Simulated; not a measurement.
Input:

Input:
```yaml
crystal:
  periodic: [false, false, false]
  atoms:
    - {symbol: C, position_ang: [-0.01834054, -0.04095923, -1.20035978]}
    - {symbol: C, position_ang: [0.00307410, 0.01730012, 0.18214472]}
    - {symbol: N, position_ang: [0.02261523, 0.11860536, 1.35580394]}
    - {symbol: H, position_ang: [0.88544576, -0.36826819, -1.70388387]}
    - {symbol: H, position_ang: [-0.95215375, -0.32001471, -1.67745335]}
basis:
  gaussian:
    orbitals: STO-3G
total_charge: -1
magnetization: {spin_polarized: false}
correlation: {method: fci, electrons: outside_noble_gas}
```

**Question.** What final total energy does it print?

**Answer.** -129.68906 Eh (FCI/STO-3G). The basis has 17 functions. The run takes roughly 25 core-seconds.

It need not be the lowest isomer of its formula. Whether it binds its extra electron was not tested at this geometry.
